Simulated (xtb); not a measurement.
# C2H3Si (SMILES C#C[SiH2]): levels of theory compared

Aim: a comparison of 4 runs (GFN-FF, GFN2-xTB, GFN0-xTB, GFN1-xTB) of C2H3Si. 

Program for the calculation: xtb 6.7.1.

2 further runs of the same task are left out: 1 that didn't finish, 1 set aside as unsound or not needed.

## Step 1: The molecule

The species is C2H3Si (6 atoms), meant as a doublet with charge 0. As SMILES, `C#C[SiH2]`. The coordinates come from a PBE0-D4/def2-TZVP relaxation.

Bond lengths: C1–C2 1.210 Å, C2–Si3 1.803 Å, C1–H4 1.066 Å, Si3–H5 1.484 Å, Si3–H6 1.484 Å. Angles: C1–C2–Si3 174.9°, C2–C1–H4 179.3°, C2–Si3–H5 111.4°, C2–Si3–H6 111.4°, H5–Si3–H6 112.5°.

## Step 2: Energy and gradient at GFN-FF (run 1)

mol.xyz

```xyz
6
C2H3Si
C      1.01970000    -1.30230000     0.53500000
C      0.37600000    -0.35450000     0.14570000
Si    -0.44450000     1.13690000    -0.44950000
H      1.57540000    -2.14440000     0.87940000
H     -1.13760000     0.89460000    -1.73880000
H     -1.34690000     1.70560000     0.58180000
```

Started as:

```console
$ xtb --grad --gfnff --uhf 1 -- mol.xyz | tee out.txt
```

Log:

```text
* xtb version 6.7.1
[...]
         ::                     SUMMARY                     ::
         :::::::::::::::::::::::::::::::::::::::::::::::::::::
         :: total energy              -1.006259414899 Eh    ::
         :: gradient norm              0.022693961111 Eh/a0 ::
         ::.................................................::
         :: bond energy               -1.068076134010 Eh    ::
         :: angle energy               0.018111329520 Eh    ::
         :: torsion energy             0.000000000000 Eh    ::
         :: repulsion energy           0.048279464693 Eh    ::
         :: electrostat energy        -0.002542345721 Eh    ::
         :: dispersion energy         -0.002069744640 Eh    ::
         :: HB energy                  0.000000000000 Eh    ::
         :: XB energy                  0.000000000000 Eh    ::
         :: bonded atm energy          0.000038015259 Eh    ::
         :: external energy            0.000000000000 Eh    ::
         :: add. restraining           0.000000000000 Eh    ::
         :: total charge              -0.000000000000 e     ::
[...]
molecular dipole:
                 x           y           z       tot (Debye)
 q only:       -0.069       0.109      -0.044       0.346
           -------------------------------------------------
          | TOTAL ENERGY               -1.006259414899 Eh   |
          | GRADIENT NORM               0.022693961111 Eh/α |
           -------------------------------------------------
########################################################################
[WARNING] Runtime exception occurred
-1- gfnff_setup: Could not read topology file.
########################################################################
[...]
```

Standard error:

```text
normal termination of xtb
```

Run time: 0.021 s. Hardware: 1 thread of Intel Xeon 6975P-C (Granite Rapids), shared host.

## Step 3: Energy and gradient at GFN2-xTB (run 2)

input.inp

```
$chrg 0
$spin 1
$end
```

coord

```
$coord
      1.926953729281     -2.460990332100      1.011003476675  c
      0.710537022859     -0.669907911180      0.275333096358  c
     -0.839983262396      2.148429631087     -0.849431893019  si
      2.977074536735     -4.052328701648      1.661825153996  h
     -2.149752439374      1.690548991090     -3.285855785499  h
     -2.545272117258      3.223116878162      1.099442659307  h
$end
```

Started as:

```console
$ xtb coord --input input.inp --gfn 2 --grad --json | tee xtb.out
```

Log:

```text
* xtb version 6.7.1
[...]
          :  # basis functions                  21          :
[...]
          :  # electrons                        15          :
[...]
          :  Hamiltonian                  GFN2-xTB          :
[...]
          :  net charge                          0          :
          :  unpaired electrons                  1          :
[...]
   *** convergence criteria satisfied after 11 iterations ***
[...]
         ::                     SUMMARY                     ::
         :::::::::::::::::::::::::::::::::::::::::::::::::::::
         :: total energy              -7.395147584911 Eh    ::
         :: gradient norm              0.031018398236 Eh/a0 ::
         :: HOMO-LUMO gap              2.007494508893 eV    ::
         ::.................................................::
         :: SCC energy                -7.559030133524 Eh    ::
         :: -> isotropic ES            0.007886816573 Eh    ::
         :: -> anisotropic ES         -0.000455701212 Eh    ::
         :: -> anisotropic XC          0.012003316845 Eh    ::
         :: -> dispersion             -0.002953690163 Eh    ::
         :: repulsion energy           0.163882548613 Eh    ::
         :: add. restraining           0.000000000000 Eh    ::
         :: total charge               0.000000000000 e     ::
         :::::::::::::::::::::::::::::::::::::::::::::::::::::
[...]
         8        1.0000           -0.2790547              -7.5935 (HOMO)
         9                         -0.2052806              -5.5860 (LUMO)
[...]
     #   Z          covCN         q      C6AA      α(0)
     1   6 c        1.910    -0.089    33.540     9.353
     2   6 c        1.865    -0.121    34.519     9.490
     3  14 si       2.711     0.342   182.020    29.630
     4   1 h        0.927     0.063     2.166     2.302
     5   1 h        0.912    -0.097     5.479     3.661
     6   1 h        0.912    -0.097     5.479     3.661
[...]
molecular dipole:
                 x           y           z       tot (Debye)
 q only:        0.101       0.300      -0.096
   full:       -0.022       0.230      -0.082       0.624
molecular quadrupole (traceless):
[...]
          | TOTAL ENERGY               -7.395147584911 Eh   |
          | GRADIENT NORM               0.031018398236 Eh/α |
          | HOMO-LUMO GAP               2.007494508893 eV   |
           -------------------------------------------------
[...]
```

Standard error:

```text
normal termination of xtb
```

It took 0.03 s on 1 thread of Intel Xeon 6975P-C (Granite Rapids), shared host.

## Step 4: Energy and forces at GFN0-xTB (run 3)

struc.xyz

```xyz
6

C      1.019700    -1.302300     0.535000
C      0.376000    -0.354500     0.145700
Si    -0.444500     1.136900    -0.449500
H      1.575400    -2.144400     0.879400
H     -1.137600     0.894600    -1.738800
H     -1.346900     1.705600     0.581800
```

Started as:

```console
$ xtb struc.xyz --grad -u 1 --gfn 0 | tee run.log
```

Log:

```text
* xtb version 6.7.1
[...]
          :  # basis functions                  24          :
[...]
          :  # electrons                        15          :
[...]
 Zeroth order Hamiltonian       ...        0 min,  0.000 sec ( 11.743%)
[...]
         ::                     SUMMARY                     ::
         :::::::::::::::::::::::::::::::::::::::::::::::::::::
         :: total energy              -7.603532858338 Eh    ::
         :: gradient norm              0.032298599684 Eh/a0 ::
         :: HOMO-LUMO gap              1.521422716700 eV    ::
         ::.................................................::
         :: H0 energy                 -7.717219892044 Eh    ::
         :: repulsion energy           0.164504766286 Eh    ::
         :: electrostat energy        -0.049718037052 Eh    ::
         :: -> Gsolv                   0.000000000000 Eh    ::
         ::    -> Gsasa                0.000000000000 Eh    ::
         ::    -> Gshift               0.000000000000 Eh    ::
         :: dispersion energy         -0.001099695527 Eh    ::
         :: short-range corr.          0.000000000000 Eh    ::
         :: add. restraining           0.000000000000 Eh    ::
         :: total charge               0.000000000000 e     ::
         :::::::::::::::::::::::::::::::::::::::::::::::::::::
[...]
         8        1.0000           -0.3231483              -8.7933 (HOMO)
         9                         -0.2672370              -7.2719 (LUMO)
[...]
     #   Z          covCN         q      C6AA      α(0)
     1   6 C        1.910    -0.161    36.314     9.721
     2   6 C        1.865    -0.282    40.418    10.257
     3  14 Si       2.711     0.499   199.196    30.258
     4   1 H        0.927     0.141     1.456     1.887
     5   1 H        0.912    -0.098     5.500     3.669
     6   1 H        0.912    -0.098     5.501     3.669
[...]
          | TOTAL ENERGY               -7.603532858338 Eh   |
          | GRADIENT NORM               0.032298599684 Eh/α |
          | HOMO-LUMO GAP               1.521422716700 eV   |
           -------------------------------------------------
[...]
```

Standard error:

```text
normal termination of xtb
```

It took 0.026 s on 1 thread of Intel Xeon 6975P-C (Granite Rapids), shared host.

## Step 5: Energy and gradient at GFN1-xTB (run 4)

struc.xyz is that of step 4.

Started as:

```console
$ xtb --gfn 1 --json --uhf 1 --grad -- struc.xyz > out.txt
```

Log:

```text
* xtb version 6.7.1
[...]
          :  # basis functions                  24          :
[...]
          :  # electrons                        15          :
[...]
          :  Hamiltonian                  GFN1-xTB          :
[...]
          :  net charge                          0          :
          :  unpaired electrons                  1          :
[...]
   *** convergence criteria satisfied after 10 iterations ***
[...]
         ::                     SUMMARY                     ::
         :::::::::::::::::::::::::::::::::::::::::::::::::::::
         :: total energy              -7.542120809489 Eh    ::
         :: gradient norm              0.038221677779 Eh/a0 ::
         :: HOMO-LUMO gap              1.833146311369 eV    ::
         ::.................................................::
         :: SCC energy                -7.698851188135 Eh    ::
         :: -> electrostatic           0.002894299612 Eh    ::
         :: repulsion energy           0.158273375856 Eh    ::
         :: dispersion energy         -0.001542997210 Eh    ::
         :: halogen bond corr.         0.000000000000 Eh    ::
         :: add. restraining           0.000000000000 Eh    ::
         :: total charge              -0.000000000000 e     ::
         :::::::::::::::::::::::::::::::::::::::::::::::::::::
[...]
         8        1.0000           -0.3261369              -8.8746 (HOMO)
         9                         -0.2587701              -7.0415 (LUMO)
[...]
     #   Z sym  total        # sym  WBO       # sym  WBO       # sym  WBO
 ---------------------------------------------------------------------------
     1   6 C    3.970 --     2 C    2.696     4 H    0.979     3 Si   0.271
     2   6 C    3.949 --     1 C    2.696     3 Si   1.195
     3  14 Si   3.345 --     2 C    1.195     6 H    0.934     5 H    0.934
                             1 C    0.271
     4   1 H    0.994 --     1 C    0.979
     5   1 H    1.004 --     3 Si   0.934
     6   1 H    1.004 --     3 Si   0.934
 ---------------------------------------------------------------------------
[...]
          | TOTAL ENERGY               -7.542120809489 Eh   |
          | GRADIENT NORM               0.038221677779 Eh/α |
          | HOMO-LUMO GAP               1.833146311369 eV   |
           -------------------------------------------------
[...]
```

Standard error:

```text
normal termination of xtb
```

It took 0.026 s on 1 thread of Intel Xeon 6975P-C (Granite Rapids), shared host.

## Step 6: The series

```csv
run,level,energy (Eh),dipole moment (D),dispersion energy (kJ/mol),largest force (eV/Å),wall time
1,GFN-FF,-1.006259,0.35,-5.43,0.797,0.021 s
2,GFN2-xTB,-7.395148,0.62,-7.75,1.068,0.03 s
3,GFN0-xTB,-7.603533,1.74,-2.89,1.089,0.026 s
4,GFN1-xTB,-7.542121,0.28,-4.05,1.322,0.026 s
```

## Step 7: Outcome

```
                          quantity         value
               run 4: total energy   -7.54212 Eh
              run 4: dipole moment        0.28 D
run 4: HOMO energy (partly filled)      -8.87 eV
                run 4: LUMO energy      -7.04 eV
          run 4: dispersion energy  -4.05 kJ/mol
   run 4: largest force on an atom    1.322 eV/Å
```

In words: The dipole moment (its size) runs from 0.28 D (GFN1-xTB) to 1.74 D (GFN0-xTB). Force-field and semi-empirical energies have zeros of their own, so their totals don't compare. All runs together took 0.1 s, the longest 0.03 s.
